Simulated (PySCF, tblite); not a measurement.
# HNO: changes of charge, part 2 of 2

tblite 0.8.0 and PySCF 2.14.0. Atoms count from 0. Earlier steps stand in the parts before.

## 12. Single point (HNO): wB97X-D3(BJ)/ma-def2-TZVP

Geometry: PBE0-D3(BJ)/ma-def2-SVP, that of another charge or spin state.

Job settings and geometry (Å):

```
{"job": {"kind": "sp", "xc": "wB97X", "basis": "ma-def2-TZVP", "d3": "d3bj", "grid": 2}, "charge": 0, "multiplicity": 1}
N     -0.352234    -0.303753    -0.018773
O      0.942020    -0.431784     0.132940
H     -0.543906     0.725308    -0.164149
```

Log:

```text
coarse grid: 2768 points
cycle   1  E = -130.4176028287  dE = -5.530e-03  |g| = 7.640e-01  |ddm| = 1.329e+00
cycle   2  E = -130.1836060093  dE =  2.340e-01  |g| = 1.424e+00  |ddm| = 8.970e-01
cycle   3  E = -130.5386522260  dE = -3.550e-01  |g| = 5.403e-02  |ddm| = 5.533e-01
cycle   4  E = -130.5391393777  dE = -4.872e-04  |g| = 2.393e-02  |ddm| = 3.713e-02
cycle   5  E = -130.5392611646  dE = -1.218e-04  |g| = 7.002e-03  |ddm| = 1.604e-02
cycle   6  E = -130.5392769847  dE = -1.582e-05  |g| = 2.833e-03  |ddm| = 6.706e-03
cycle   7  E = -130.5392803067  dE = -3.322e-06  |g| = 4.463e-04  |ddm| = 4.231e-03
final grid: 27576 points
cycle   8  E = -130.5383327725  dE = -8.846e-06  |g| = 5.811e-03  |ddm| = 1.168e-02
cycle   9  E = -130.5383208638  dE =  1.191e-05  |g| = 1.024e-02  |ddm| = 5.865e-03
cycle  10  E = -130.5383384612  dE = -1.760e-05  |g| = 1.719e-04  |ddm| = 3.868e-03
cycle  11  E = -130.5383384702  dE = -8.964e-09  |g| = 1.133e-04  |ddm| = 2.156e-04
cycle  12  E = -130.5383384728  dE = -2.656e-09  |g| = 3.166e-05  |ddm| = 7.008e-05
converged SCF energy = -130.5383384728
```

Wall time 0.4 s (1 thread of Intel Xeon 6975P-C, shared host).

## 13. Single point (HNO− (doublet), [NH][O-]): wB97X-D3(BJ)/ma-def2-TZVP

Geometry: PBE0-D3(BJ)/ma-def2-SVP.

Job settings and geometry (Å):

```
{"job": {"kind": "sp", "xc": "wB97X", "basis": "ma-def2-TZVP", "d3": "d3bj", "grid": 2}, "charge": -1, "multiplicity": 2}
N     -0.352234    -0.303753    -0.018773
O      0.942020    -0.431784     0.132940
H     -0.543906     0.725308    -0.164149
```

Log:

```text
final grid: 27576 points
cycle   1  E = -130.5190843764  dE = -1.206e-02  |g| = 3.671e-01  |ddm| = 8.122e-01
cycle   2  E = -130.5267109799  dE = -7.627e-03  |g| = 3.528e-01  |ddm| = 6.025e-01
cycle   3  E = -130.5715406469  dE = -4.483e-02  |g| = 2.650e-02  |ddm| = 2.470e-01
cycle   4  E = -130.5718216458  dE = -2.810e-04  |g| = 1.208e-02  |ddm| = 2.627e-02
cycle   5  E = -130.5719319911  dE = -1.103e-04  |g| = 3.006e-03  |ddm| = 2.870e-02
cycle   6  E = -130.5719636141  dE = -3.162e-05  |g| = 7.898e-04  |ddm| = 2.821e-02
cycle   7  E = -130.5719658532  dE = -2.239e-06  |g| = 3.353e-04  |ddm| = 6.568e-03
cycle   8  E = -130.5719662536  dE = -4.004e-07  |g| = 1.385e-04  |ddm| = 2.437e-03
cycle   9  E = -130.5719663313  dE = -7.776e-08  |g| = 5.733e-05  |ddm| = 1.020e-03
cycle  10  E = -130.5719663413  dE = -9.942e-09  |g| = 1.876e-05  |ddm| = 3.768e-04
converged SCF energy = -130.5719663413
```

Run time: 0.83 s. Hardware: 1 thread of Intel Xeon 6975P-C, shared host.

## 14. Single point (HNO): wB97X-D3(BJ)/ma-def2-TZVP in acetonitrile

Geometry: PBE0-D3(BJ)/ma-def2-SVP.

Job settings and geometry (Å):

```
{"job": {"kind": "sp", "xc": "wB97X", "basis": "ma-def2-TZVP", "d3": "d3bj", "grid": 2, "solvent": "acetonitrile"}, "charge": 0, "multiplicity": 1}
N      0.312094     0.311616    -0.015220
O     -0.868372     0.393789    -0.135934
H      0.579165    -0.710483     0.126039
```

Log:

```text
final grid: 27576 points
cycle   1  E = -130.5599676039  dE = -8.286e-04  |g| = 2.175e-02  |ddm| = 1.122e-01
cycle   2  E = -130.5600255027  dE = -5.790e-05  |g| = 2.472e-02  |ddm| = 4.549e-02
cycle   3  E = -130.5601286482  dE = -1.031e-04  |g| = 4.390e-03  |ddm| = 1.358e-02
cycle   4  E = -130.5601410400  dE = -1.239e-05  |g| = 1.637e-03  |ddm| = 1.565e-02
cycle   5  E = -130.5601429093  dE = -1.869e-06  |g| = 3.737e-04  |ddm| = 6.251e-03
cycle   6  E = -130.5601430327  dE = -1.234e-07  |g| = 1.094e-04  |ddm| = 1.253e-03
cycle   7  E = -130.5601430483  dE = -1.558e-08  |g| = 1.767e-05  |ddm| = 5.131e-04
cycle   8  E = -130.5601430486  dE = -2.730e-10  |g| = 3.651e-06  |ddm| = 7.415e-05
converged SCF energy = -130.5601430486
```

Run time: 0.45 s. Hardware: 1 thread of Intel Xeon 6975P-C, shared host.

## 15. Single point (HNO− (doublet), [NH][O-]): wB97X-D3(BJ)/ma-def2-TZVP in acetonitrile

Geometry: PBE0-D3(BJ)/ma-def2-SVP.

Job settings and geometry (Å):

```
{"job": {"kind": "sp", "xc": "wB97X", "basis": "ma-def2-TZVP", "d3": "d3bj", "grid": 2, "solvent": "acetonitrile"}, "charge": -1, "multiplicity": 2}
N     -0.352234    -0.303753    -0.018773
O      0.942020    -0.431784     0.132940
H     -0.543906     0.725308    -0.164149
```

Log:

```text
final grid: 27576 points
cycle   1  E = -130.6866920201  dE = -2.465e-03  |g| = 2.655e-02  |ddm| = 2.157e-01
cycle   2  E = -130.6870315876  dE = -3.396e-04  |g| = 2.040e-02  |ddm| = 6.369e-02
cycle   3  E = -130.6872155124  dE = -1.839e-04  |g| = 5.075e-03  |ddm| = 2.447e-02
cycle   4  E = -130.6872504161  dE = -3.490e-05  |g| = 3.434e-03  |ddm| = 2.005e-02
cycle   5  E = -130.6872617699  dE = -1.135e-05  |g| = 9.449e-04  |ddm| = 9.267e-03
cycle   6  E = -130.6872642793  dE = -2.509e-06  |g| = 3.972e-04  |ddm| = 3.946e-03
cycle   7  E = -130.6872648736  dE = -5.943e-07  |g| = 1.647e-04  |ddm| = 2.066e-03
cycle   8  E = -130.6872649522  dE = -7.861e-08  |g| = 4.504e-05  |ddm| = 5.658e-04
cycle   9  E = -130.6872649586  dE = -6.354e-09  |g| = 1.080e-05  |ddm| = 2.242e-04
converged SCF energy = -130.6872649586
```

Run time: 0.8 s. Hardware: 1 thread of Intel Xeon 6975P-C, shared host.

## 16. Changes of charge: wB97X-D3(BJ)/ma-def2-TZVP

This step combines the energies above: geometries from PBE0-D3(BJ)/ma-def2-SVP, zero-point and thermal terms from PBE0-D3(BJ)/ma-def2-SVP.

Job settings and geometry (Å):

```
{"job": {"kind": "rx", "dirs": [-1], "geom": {"xc": "PBE0", "basis": "ma-def2-SVP", "d3": "d3bj", "grid": 1}, "hess": 1, "level": {"xc": "wB97X", "basis": "ma-def2-TZVP", "d3": "d3bj", "solvents": ["acetonitrile"]}}, "charge": 0, "multiplicity": 1}
N      0.312094     0.311616    -0.015220
O     -0.868372     0.393789    -0.135934
H      0.579165    -0.710483     0.126039
```

Output (the driver's rows laid out field by field):

```text
ionisation and electron attachment, wB97X-D3(BJ)/ma-def2-TZVP // PBE0-D3(BJ)/ma-def2-SVP

row 1
  change                  reduction
  charge                  -1
  multiplicity            2
  vertical_ev             0.0138
  vertical_s2             0.754
  formula                 HNO
  smiles                  [NH][O-]
  kept                    yes
  pieces                  1
  point_group             Cs
  adiabatic_electronic_ev 0.4825
  adiabatic_ev            0.5239
  free_energy_ev          0.5466
  s2                      0.756
  bonds_moved             0 1 1.189 1.309; 0 2 1.066 1.057
  spin_on                 0 N 0.598; 1 O 0.423
  charge_moved            0 N -0.472; 1 O -0.435; 2 H -0.092
  vertical_back_ev        0.9151
  relaxation_parent_ev    0.4326
  relaxation_ion_ev       0.4687
  reorganisation_ev       0.9013
  solution                solvent acetonitrile, absolute_potential_v 3.5233, solvation_parent_kj -15.51, solvation_ion_kj -302.72
```

Wall time 16 s (1 thread of Intel Xeon 6975P-C, shared host).

Energy taken up on oxidation, or given off on reduction (eV; adiabatic with zero-point energy):

```
                    change   product  vertical  adiabatic  free energy  reorganisation  ⟨S²⟩
reduction (multiplicity 2)  [NH][O-]      0.01       0.52         0.55            0.90  0.76
```

On reduction to multiplicity 2 charge changes most on N0 (-0.47 e), O1 (-0.43 e), H2 (-0.09 e); the spin sits on N0 (0.60), O1 (0.42); the bond N0–O1 goes from 1.189 to 1.309 Å; the absolute potential is 3.52 V in acetonitrile.

## 17. Single point (HNO): wB97X-D3(BJ)/def2-SVP

Geometry: PBE0-D3(BJ)/ma-def2-SVP.

Job settings and geometry (Å):

```
{"job": {"kind": "sp", "xc": "wB97X", "basis": "def2-SVP", "d3": "d3bj", "grid": 2, "scf": {"conv": 1.0}}, "charge": 0, "multiplicity": 1}
N      0.312094     0.311616    -0.015220
O     -0.868372     0.393789    -0.135934
H      0.579165    -0.710483     0.126039
```

Log:

```text
final grid: 27576 points
cycle   1  E = -130.3090621082  dE =  1.963e-01  |g| = 6.498e-01  |ddm| = 1.951e+00
converged SCF energy = -130.3090621082
```

Run time: 0.1 s. Hardware: 1 thread of Intel Xeon 6975P-C, shared host.

A normal end doesn't make this result sound: the SCF threshold of 1.0 Eh is far too loose.

## 18. Single point (HNO− (doublet)): wB97X-D3(BJ)/def2-SVP

Geometry: PBE0-D3(BJ)/ma-def2-SVP, that of another charge or spin state.

Job settings and geometry (Å):

```
{"job": {"kind": "sp", "xc": "wB97X", "basis": "def2-SVP", "d3": "d3bj", "grid": 2, "scf": {"conv": 1.0}}, "charge": -1, "multiplicity": 2}
N      0.312094     0.311616    -0.015220
O     -0.868372     0.393789    -0.135934
H      0.579165    -0.710483     0.126039
```

Log:

```text
final grid: 27576 points
cycle   1  E = -130.2554373119  dE =  2.499e-01  |g| = 4.980e-01  |ddm| = 1.446e+00
converged SCF energy = -130.2554373119
```

It took 0.14 s on 1 thread of Intel Xeon 6975P-C, shared host.

The run ended normally, but its values are not to be used for the molecule: the SCF threshold of 1.0 Eh is far too loose.

## 19. Single point (HNO): wB97X-D3(BJ)/def2-SVP

Geometry: PBE0-D3(BJ)/ma-def2-SVP, that of another charge or spin state.

Job settings and geometry (Å):

```
{"job": {"kind": "sp", "xc": "wB97X", "basis": "def2-SVP", "d3": "d3bj", "grid": 2, "scf": {"conv": 1.0}}, "charge": 0, "multiplicity": 1}
N     -0.352234    -0.303753    -0.018773
O      0.942020    -0.431784     0.132940
H     -0.543906     0.725308    -0.164149
```

Log:

```text
final grid: 27576 points
cycle   1  E = -130.2488696285  dE = -8.592e-03  |g| = 7.683e-01  |ddm| = 1.834e+00
converged SCF energy = -130.2488696285
```

Wall time 0.1 s (1 thread of Intel Xeon 6975P-C, shared host).

It converged, yet the result is unsound: the SCF threshold of 1.0 Eh is far too loose.

## 20. Single point (HNO− (doublet), [NH][O-]): wB97X-D3(BJ)/def2-SVP

Geometry: PBE0-D3(BJ)/ma-def2-SVP.

Job settings and geometry (Å):

```
{"job": {"kind": "sp", "xc": "wB97X", "basis": "def2-SVP", "d3": "d3bj", "grid": 2, "scf": {"conv": 1.0}}, "charge": -1, "multiplicity": 2}
N     -0.352234    -0.303753    -0.018773
O      0.942020    -0.431784     0.132940
H     -0.543906     0.725308    -0.164149
```

Log:

```text
final grid: 27576 points
cycle   1  E = -130.2635599145  dE = -2.328e-02  |g| = 5.232e-01  |ddm| = 1.340e+00
converged SCF energy = -130.2635599145
```

Wall time 0.14 s (1 thread of Intel Xeon 6975P-C, shared host).

It converged, yet the result is unsound: the SCF threshold of 1.0 Eh is far too loose.

## 21. Changes of charge: wB97X-D3(BJ)/def2-SVP

This step combines the energies above: geometries from PBE0-D3(BJ)/ma-def2-SVP, zero-point and thermal terms from PBE0-D3(BJ)/ma-def2-SVP.

Job settings and geometry (Å):

```
{"job": {"kind": "rx", "dirs": [-1], "geom": {"xc": "PBE0", "basis": "ma-def2-SVP", "d3": "d3bj", "grid": 1}, "hess": 1, "level": {"xc": "wB97X", "basis": "def2-SVP", "d3": "d3bj", "scf": {"conv": 1.0}}}, "charge": 0, "multiplicity": 1}
N      0.312094     0.311616    -0.015220
O     -0.868372     0.393789    -0.135934
H      0.579165    -0.710483     0.126039
```

Output (the driver's rows laid out field by field):

```text
ionisation and electron attachment, wB97X-D3(BJ)/def2-SVP // PBE0-D3(BJ)/ma-def2-SVP

row 1
  change                  reduction
  charge                  -1
  multiplicity            2
  vertical_ev             -1.4592
  vertical_s2             0.75
  formula                 HNO
  smiles                  [NH][O-]
  kept                    yes
  pieces                  1
  point_group             Cs
  adiabatic_electronic_ev -1.2382
  adiabatic_ev            -1.1967
  free_energy_ev          -1.1741
  s2                      0.75
  bonds_moved             0 1 1.189 1.309; 0 2 1.066 1.057
  spin_on                 0 N 0.744; 1 O 0.256
  charge_moved            0 N -0.64; 1 O -0.382
  vertical_back_ev        0.3997
  relaxation_parent_ev    1.6379
  relaxation_ion_ev       0.221
  reorganisation_ev       1.8589
```

Wall time 0.63 s (1 thread of Intel Xeon 6975P-C, shared host).

What is wrong: the input is at fault (the SCF threshold is far too loose), so its values are no properties of the molecule.

## 22. What came out

What follows sums up all 2 parts.

```
                                     quantity                                value
    strongest single infrared mode (GFN2-xTB)                2738 cm⁻¹, 102 km/mol
                 zero-point energy (GFN2-xTB)                         8.4 kcal/mol
                                  point group                                   Cs
         rotational constants (main isotopes)             561.40, 43.58, 40.44 GHz
electron affinity (wB97X-D3(BJ)/ma-def2-TZVP)  vertical 0.01 eV, adiabatic 0.52 eV
                                         runs   0 failed, 5 ended on unsound input
```

**Reading.** No mode is imaginary among the 3: a minimum at this level. The strongest single mode, at 2738 cm⁻¹, moves mainly H2. Unscaled tight-binding wavenumbers are off by several per cent, some by more. Its intensities can rank the bands wrongly. Over 4 steps the energy fell by 0.022 eV; of the close pairs, N0–O1 changed most, 1.201 to 1.189 Å (PBE0/ma-def2-SVP). At wB97X-D3(BJ)/ma-def2-TZVP, relaxation with the zero-point term after reduction moves the energy given off from 0.01 eV (vertical) to 0.52 eV (adiabatic, with zero-point energy).
